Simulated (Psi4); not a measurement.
# CAM-B3LYP/cc-pVTZ (sweep point 6) run of CH5N (methylamine)

What is the vertical singlet–triplet gap of CH5N (methylamine) at CAM-B3LYP/cc-pVTZ (sweep point 6)? 

Program for the calculation: Psi4 1.11.

### 1 The system as given

CH5N: 7 atoms, total charge 0, spin state singlet. As SMILES, `CN`. The coordinates come from a PBE0-D4/def2-TZVP relaxation.

Bond lengths: C1–N2 1.453 Å, C1–H3 1.100 Å, C1–H4 1.092 Å, C1–H5 1.092 Å, N2–H6 1.012 Å, N2–H7 1.012 Å. Angles: C1–N2–H6 110.6°, C1–N2–H7 110.6°, N2–C1–H3 115.4°, N2–C1–H4 109.4°, N2–C1–H5 109.4°, H6–N2–H7 106.7°, H3–C1–H4 107.7°, H3–C1–H5 107.7°, H4–C1–H5 106.9°.

### 2 The energy at CAM-B3LYP/cc-pVTZ (sweep point 6)

input.inp

```
memory 1600 mb

molecule geom {
  0 1
  C     -0.473800    -0.138400    -0.281500
  N      0.801600     0.390900     0.170500
  H     -0.984400    -0.806400     0.427500
  H     -0.327200    -0.690700    -1.212500
  H     -1.150500     0.689300    -0.505500
  H      1.448000    -0.360600     0.373500
  H      0.686300     0.915800     1.027900
  symmetry c1
}

set puream true
set scf_type pk
set dft_radial_points 99
set dft_spherical_points 590

E, wfn = energy('cam-b3lyp/cc-pVTZ', return_wfn=True)
print_variables()
```

Launch:

```sh
$ psi4 input.inp input.out -n 1
```

input.out, shortened:

```text
[...]
  Running in c1 symmetry.
[...]
  Nuclear repulsion =   42.140878598199343
[...]
  Multiplicity = 1
[...]
  Nalpha       = 9
  Nbeta        = 9
[...]
    Number of basis functions: 130
[...]
   @RKS iter   1:   -95.61171747826316   -2.89035e-01   5.57246e-03 ADIIS/DIIS
[...]
   @RKS iter   7:   -95.84326182389559   -2.28146e-07   4.42353e-07 DIIS
[...]
    Orbital Energies [Eh]
    ---------------------
    Doubly Occupied:
       1A    -14.362109     2A    -10.257838     3A     -0.955686
       4A     -0.735041     5A     -0.558804     6A     -0.507603
       7A     -0.469206     8A     -0.429870     9A     -0.301088
[...]
  @RKS Final Energy:   -95.84326182389559
   => Energetics <=
    Nuclear Repulsion Energy =             42.1408785981993432
    One-Electron Energy =                -211.8862098918976358
    Two-Electron Energy =                  84.0912097099421203
    DFT Exchange-Correlation Energy =     -10.1891402401394231
    Empirical Dispersion Energy =           0.0000000000000000
    VV10 Nonlocal Energy =                  0.0000000000000000
    Total Energy =                        -95.8432618238955882
[...]
 Multipole Moments:
 ------------------------------------------------------------------------------------
     Multipole            Electronic (a.u.)      Nuclear  (a.u.)        Total (a.u.)
 ------------------------------------------------------------------------------------
 L = 1.  Multiply by 2.5417464519 to convert [e a0] to [Debye]
 Dipole X            :          0.9460940           -1.0956830           -0.1495890
 Dipole Y            :          0.4862724           -0.7749266           -0.2886542
 Dipole Z            :          0.1528421            0.2360722            0.3889143
 Magnitude           :                                                    0.5069047
[...]
```

Run time: 48 s. Hardware: 1 thread of Intel Xeon Platinum 8259CL at 2.50GHz (Skylake/Cascade Lake), shared host; peak memory 1.2 GiB.

### 3 The triplet, same level

calc.inp

```
memory 1.6 GB

molecule {
  0 3
  C     -0.473800    -0.138400    -0.281500
  N      0.801600     0.390900     0.170500
  H     -0.984400    -0.806400     0.427500
  H     -0.327200    -0.690700    -1.212500
  H     -1.150500     0.689300    -0.505500
  H      1.448000    -0.360600     0.373500
  H      0.686300     0.915800     1.027900
  symmetry c1
}

set {
  basis                cc-pVTZ
  reference            uks
  puream               true
  scf_type             pk
  dft_radial_points    99
  dft_spherical_points 590
  maxiter              150
}

energy("cam-b3lyp")
```

Launch:

```sh
$ psi4 -i calc.inp -o calc.out -n 1
```

calc.out, shortened:

```text
[...]
  Running in c1 symmetry.
[...]
  Nuclear repulsion =   42.140878598199343
[...]
  Multiplicity = 3
[...]
  Nalpha       = 10
  Nbeta        = 8
[...]
    Number of basis functions: 130
[...]
   @UKS iter   1:   -95.42954980615997   -1.06867e-01   4.50371e-03 ADIIS/DIIS
[...]
   @UKS iter   9:   -95.61521505136156   -7.22039e-08   6.31966e-07 DIIS
[...]
   @S^2 Observed:                2.003788198E+00
[...]
    Orbital Energies [Eh]
    ---------------------
    Alpha Occupied:
       1A    -14.523213     2A    -10.317656     3A     -1.081248
       4A     -0.812753     5A     -0.656596     6A     -0.612899
       7A     -0.562819     8A     -0.490974     9A     -0.460762
      10A     -0.090807
    Alpha Virtual:
      11A      0.075549    12A      0.084465    13A      0.124223
      14A      0.136334    15A      0.173253    16A      0.279318
      17A      0.286737    18A      0.311005    19A      0.341026
      20A      0.398537    21A      0.427343    22A      0.466521
      23A      0.474232    24A      0.481955    25A      0.525247
[...]
  @UKS Final Energy:   -95.61521505136156
   => Energetics <=
    Nuclear Repulsion Energy =             42.1408785981993432
    One-Electron Energy =                -210.1798145233393598
    Two-Electron Energy =                  82.5184600324955255
    DFT Exchange-Correlation Energy =     -10.0947391587170774
    Empirical Dispersion Energy =           0.0000000000000000
    VV10 Nonlocal Energy =                  0.0000000000000000
    Total Energy =                        -95.6152150513615595
[...]
 Multipole Moments:
 ------------------------------------------------------------------------------------
     Multipole            Electronic (a.u.)      Nuclear  (a.u.)        Total (a.u.)
 ------------------------------------------------------------------------------------
 L = 1.  Multiply by 2.5417464519 to convert [e a0] to [Debye]
 Dipole X            :          0.4116289           -1.0956830           -0.6840541
 Dipole Y            :          0.6985195           -0.7749266           -0.0764071
 Dipole Z            :         -0.8838659            0.2360722           -0.6477938
 Magnitude           :                                                    0.9452010
[...]
```

It took 85 s on 1 thread of Intel Xeon Platinum 8259CL at 2.50GHz (Skylake/Cascade Lake), shared host; peak memory 1.2 GiB.

### 4 Summary of results

Level: CAM-B3LYP/cc-pVTZ (sweep point 6).

```
                                        quantity         value
                           singlet: total energy  -95.84326 Eh
                          singlet: dipole moment        1.29 D
                            singlet: HOMO energy      -8.19 eV
                            singlet: LUMO energy       2.02 eV
                          singlet: HOMO–LUMO gap      10.21 eV
                           triplet: total energy  -95.61522 Eh
                          triplet: dipole moment        2.40 D
     triplet: HOMO energy (highest over α and β)      -2.47 eV
                                   triplet: ⟨S²⟩         2.004
vertical energy of the triplet above the singlet      6.205 eV
```

What this shows: At this shape the triplet lies 6.21 eV (599 kJ/mol) above the singlet.
